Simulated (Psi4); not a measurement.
**B3LYP/6-31G(d) (spherical functions) run of Si3H8 (SMILES [SiH3][SiH2][SiH3])**

Aim: the energy change on altering one bond length of Si3H8 at B3LYP/6-31G* (spherical functions), from 2 runs. 

The calculation is run with Psi4 1.11.

## (1) Starting point

Si3H8: 11 atoms, total charge 0, spin state singlet. SMILES: `[SiH3][SiH2][SiH3]`. The coordinates come from a PBE0-D4/def2-TZVP relaxation.

Bond lengths: Si1–Si2 2.338 Å, Si2–Si3 2.338 Å, Si1–H4 1.488 Å, Si1–H5 1.488 Å, Si1–H6 1.488 Å, Si2–H7 1.490 Å, Si2–H8 1.490 Å, Si3–H9 1.488 Å, Si3–H10 1.488 Å, Si3–H11 1.488 Å. Some angles: Si1–Si2–Si3 110.4°, Si1–Si2–H7 109.6°, Si1–Si2–H8 109.6°, Si3–Si2–H7 109.6°, Si3–Si2–H8 109.6°, Si2–Si1–H4 111.2°, Si2–Si1–H5 109.8°, Si2–Si1–H6 109.8°, Si2–Si3–H9 109.8°, Si2–Si3–H10 109.8°.

## (2) A single-point energy at B3LYP/6-31G(d) (spherical functions)

input.dat reads:

```
memory 2200 MB

molecule {
  Si    -1.292570     1.366730    -0.525270
  Si    -0.462570    -0.807300    -0.296320
  Si     1.631930    -0.774400     0.742750
  H     -2.625850     1.367720    -1.185120
  H     -0.354030     2.180440    -1.344070
  H     -1.422540     2.000090     0.814640
  H     -0.343400    -1.440160    -1.640160
  H     -1.410380    -1.620800     0.516390
  H      1.515950    -0.154940     2.090430
  H      2.583820     0.031780    -0.068050
  H      2.179610    -2.149160     0.894770
  symmetry c1
  no_reorient
  no_com
}

set basis 6-31G*
set puream true
set e_convergence 1e-09
set d_convergence 1e-08
set scf_type pk
set dft_radial_points 99
set dft_spherical_points 590

energy("b3lyp")
```

The run is started by

```bash
$ psi4 -i input.dat -o output.dat -n 1
```

output.dat:

```text
[...]
  Running in c1 symmetry.
[...]
  Nuclear repulsion =  193.117837117706443
[...]
  Multiplicity = 1
[...]
  Nalpha       = 25
  Nbeta        = 25
[...]
    Number of basis functions: 70
[...]
   @RKS iter   1:  -873.20397983437465   -5.46178e-01   3.96532e-03 ADIIS/DIIS
[...]
   @RKS iter   9:  -873.27740311983735   -5.45697e-12   3.65371e-09 DIIS
[...]
    Orbital Energies [Eh]
    ---------------------
    Doubly Occupied:
       1A    -66.108907     2A    -66.108897     3A    -66.105320
       4A     -5.275701     5A     -5.275676     6A     -5.272474
       7A     -3.633107     8A     -3.633107     9A     -3.633102
      10A     -3.633097    11A     -3.633069    12A     -3.633052
      13A     -3.629930    14A     -3.629771    15A     -3.629753
      16A     -0.580299    17A     -0.537766    18A     -0.488586
      19A     -0.373858    20A     -0.362661    21A     -0.352866
      22A     -0.352263    23A     -0.339379    24A     -0.309662
      25A     -0.284558
[...]
  @RKS Final Energy:  -873.27740311983735
   => Energetics <=
    Nuclear Repulsion Energy =            193.1178371177064435
    One-Electron Energy =               -1593.3728162524007530
    Two-Electron Energy =                 579.9937043983621834
    DFT Exchange-Correlation Energy =     -53.0161283835051904
    Empirical Dispersion Energy =           0.0000000000000000
    VV10 Nonlocal Energy =                  0.0000000000000000
    Total Energy =                       -873.2774031198373450
[...]
 Multipole Moments:
 ------------------------------------------------------------------------------------
     Multipole            Electronic (a.u.)      Nuclear  (a.u.)        Total (a.u.)
 ------------------------------------------------------------------------------------
 L = 1.  Multiply by 2.5417464519 to convert [e a0] to [Debye]
 Dipole X            :          3.0109353           -3.0268877           -0.0159525
 Dipole Y            :          5.2532360           -5.2810475           -0.0278116
 Dipole Z            :          1.9266623           -1.9368370           -0.0101747
 Magnitude           :                                                    0.0336376
[...]
```

Run time: 16 s. Hardware: 1 thread of AMD EPYC 7R43 (Zen 3), shared host; peak memory 1.3 GiB.

## (3) The distorted shape: energy and forces at B3LYP/6-31G(d) (spherical functions)

h8si3.xyz reads:

```xyz
11
H8Si3
Si    -1.417083     1.692868    -0.559616
Si    -0.462570    -0.807300    -0.296320
Si     1.631930    -0.774400     0.742750
H     -2.750363     1.693858    -1.219466
H     -0.478543     2.506578    -1.378416
H     -1.547053     2.326228     0.780294
H     -0.343400    -1.440160    -1.640160
H     -1.410380    -1.620800     0.516390
H      1.515950    -0.154940     2.090430
H      2.583820     0.031780    -0.068050
H      2.179610    -2.149160     0.894770
```

run.py reads:

```python
import psi4

psi4.set_memory(2200000000)
psi4.set_num_threads(1)
psi4.core.set_output_file('psi4.out', False)

with open('h8si3.xyz') as f:
    atoms = ''.join(f.readlines()[2:])
molecule = psi4.geometry('0 1\n' + atoms + 'symmetry c1')

psi4.set_options({
    'basis': '6-31G*',
    'puream': True,
    'e_convergence': 1e-09,
    'd_convergence': 1e-08,
    'scf_type': 'pk',
    'dft_radial_points': 99,
    'dft_spherical_points': 590,
})

e_tot, wfn = psi4.gradient('b3lyp', molecule=molecule, return_wfn=True)
psi4.oeprop(wfn, 'MULLIKEN_CHARGES', 'MAYER_INDICES', 'DIPOLE', title='B3LYP')
print('gradient / Eh bohr^-1')
print(e_tot.np.round(6))
print(f'energy = {wfn.energy():.10f} Eh')
```

The run is started by

```bash
$ python run.py
```

psi4.out:

```text
[...]
  Running in c1 symmetry.
[...]
  Nuclear repulsion =  183.637830517280833
[...]
  Multiplicity = 1
[...]
  Nalpha       = 25
  Nbeta        = 25
[...]
    Number of basis functions: 70
[...]
   @RKS iter   1:  -873.19784202542155   -6.96513e-01   3.73704e-03 DIIS/ADIIS
[...]
   @RKS iter  10:  -873.26307373637906   -4.77485e-12   1.52649e-09 DIIS
[...]
  @RKS Final Energy:  -873.26307373637906
   => Energetics <=
    Nuclear Repulsion Energy =            183.6378305172808325
    One-Electron Energy =               -1574.2949195055155087
    Two-Electron Energy =                 570.3615482367260938
    DFT Exchange-Correlation Energy =     -52.9675329848706085
    Empirical Dispersion Energy =           0.0000000000000000
    VV10 Nonlocal Energy =                  0.0000000000000000
    Total Energy =                       -873.2630737363790558
[...]
  -Total Gradient:
     Atom            X                  Y                   Z
    ------   -----------------  -----------------  -----------------
       1       -0.011910040303     0.032335884968    -0.003190306397
       2        0.012766867474    -0.032935953023     0.003564596520
       3       -0.000484691518    -0.001329487706    -0.000352714480
       4       -0.000059012165     0.001037635060     0.000057300533
       5       -0.000532057946     0.000743488634     0.000098204047
       6       -0.000296032855     0.000783374399    -0.000382833752
       7        0.001178477570    -0.000625094473     0.000672685060
       8        0.001291474289    -0.000607058517     0.000448516070
       9       -0.000605038248    -0.000008742306    -0.000574511747
      10       -0.000825321538    -0.000043144729    -0.000135451552
      11       -0.000523524363     0.000648703372    -0.000205027311
[...]
 Multipole Moments:
 ------------------------------------------------------------------------------------
     Multipole            Electronic (a.u.)      Nuclear  (a.u.)        Total (a.u.)
 ------------------------------------------------------------------------------------
 L = 1.  Multiply by 2.5417464519 to convert [e a0] to [Debye]
 Dipole X            :         -0.3648053            0.3505833           -0.0142220
 Dipole Y            :         -0.7838001            0.7665126           -0.0172875
 Dipole Z            :         -0.2457178            0.2372524           -0.0084654
 Magnitude           :                                                    0.0239329
[...]
```

Standard output:

```text
gradient / Eh bohr^-1
[[-1.1910e-02  3.2336e-02 -3.1900e-03]
 [ 1.2767e-02 -3.2936e-02  3.5650e-03]
 [-4.8500e-04 -1.3290e-03 -3.5300e-04]
 [-5.9000e-05  1.0380e-03  5.7000e-05]
 [-5.3200e-04  7.4300e-04  9.8000e-05]
 [-2.9600e-04  7.8300e-04 -3.8300e-04]
 [ 1.1780e-03 -6.2500e-04  6.7300e-04]
 [ 1.2910e-03 -6.0700e-04  4.4900e-04]
 [-6.0500e-04 -9.0000e-06 -5.7500e-04]
 [-8.2500e-04 -4.3000e-05 -1.3500e-04]
 [-5.2400e-04  6.4900e-04 -2.0500e-04]]
energy = -873.2630737364 Eh
```

Wall time 23 s (1 thread of AMD EPYC 7R43 (Zen 3), shared host); peak memory 1.3 GiB.

## (4) Summary of results

Level: B3LYP/6-31G* (spherical functions).

| quantity | value |
| --- | --- |
| first shape: total energy | -873.27740 Eh |
| first shape: dipole moment | 0.09 D |
| first shape: HOMO energy | -7.74 eV |
| first shape: LUMO energy | 0.02 eV |
| first shape: HOMO–LUMO gap | 7.76 eV |
| distorted shape: total energy | -873.26307 Eh |
| distorted shape: dipole moment | 0.06 D |
| distorted shape: HOMO energy | -7.34 eV |
| distorted shape: LUMO energy | -0.76 eV |
| distorted shape: HOMO–LUMO gap | 6.58 eV |
| distorted shape: largest force on an atom | 1.826 eV/Å |
| energy change with the Si1–Si2 bond stretched from 2.338 to 2.689 Å | 0.390 eV |

In words: With the Si1–Si2 bond stretched from 2.338 to 2.689 Å the energy rises by 0.39 eV (9.0 kcal/mol). The first shape isn't relaxed at this level, so the change isn't measured from a minimum.
